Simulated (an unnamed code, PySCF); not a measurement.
Wanted: the gas-phase enthalpy of formation of FC(F)(F)C(Cl)Cl at 298 K. Reaction (SMILES): FC(F)(F)C(Cl)Cl + 5 C (CH4) → CC (C2H6) + 2 CCl (CH3Cl) [chloromethane] + 3 CF (CH3F); bond separation energy.

Each molecule is optimised on its own at B3LYP-D3(BJ)/def2-TZVP (unnamed code), one conformer each, not searched for the lowest. Cores are frozen in the correlated levels unless marked. UHF or UKS for open shells. Spin-orbit coupling is left out. Non-relativistic. Basis-set limits of correlation are two-point, X^-3; Hartree-Fock from the larger set. [CCSD(T)-MP2]/basis is that difference in the basis named. Thermal terms are rigid-rotor harmonic-oscillator values from B3LYP-D3(BJ) frequencies (unnamed code or PySCF) at 298.15 K and 1 atm. 1 Eh = 627.5095 kcal/mol. PBE is always shown; the other two functionals were drawn at random. The atomisation route leaves out scalar relativity and anharmonic zero-point terms, the atoms' spin-orbit terms, and in the frozen-core level the core correlation. Atomic data: G2/97 table in ASE.

Tabulated enthalpies of formation of the partners: C (CH4) -17.8 kcal/mol, ATcT 1.112; CC (C2H6) -20.0 kcal/mol, ATcT 1.112; CCl (CH3Cl) -19.7 kcal/mol, ATcT 1.112; CF (CH3F) -56.5 kcal/mol, ATcT 1.112.

```
level                                                                   computed ΔH of the reaction (kcal/mol)  ΔHf by atomisation and measured atoms (kcal/mol)
----------------------------------------------------------------------  --------------------------------------  ------------------------------------------------
PBE/def2-TZVPD (unnamed code)                                                                                   37.3                                            -213.8
r2SCAN-D4/def2-TZVPD (unnamed code + dftd4)                                                                     44.2                                            -189.6
B3LYP-D3(BJ)/def2-TZVPD (unnamed code + dftd3)                                                                  34.8                                            -171.7
RI-MP2/CBS(cc-pV(T+d)Z,cc-pV(Q+d)Z)+[CCSD(T)-MP2]/cc-pV(T+d)Z (unnamed code)                                    39.5                                            -181.9
```

Task: Derive ΔHf from the reaction at each level, and compare how far the levels part by the two routes.

Result: 
The partners sum to -139.9 kcal/mol (products minus other reactants), so ΔHf = (-139.9 - ΔH):
- PBE/def2-TZVPD: -177.2
- r2SCAN-D4/def2-TZVPD: -184.1
- B3LYP-D3(BJ)/def2-TZVPD: -174.7
- RI-MP2/CBS(cc-pV(T+d)Z,cc-pV(Q+d)Z)+[CCSD(T)-MP2]/cc-pV(T+d)Z: -179.4
All levels span 9.4 kcal/mol by the reaction and 42.1 by atomisation; without PBE they span 9.4 and 17.9. The target has no sound value in the tables used.
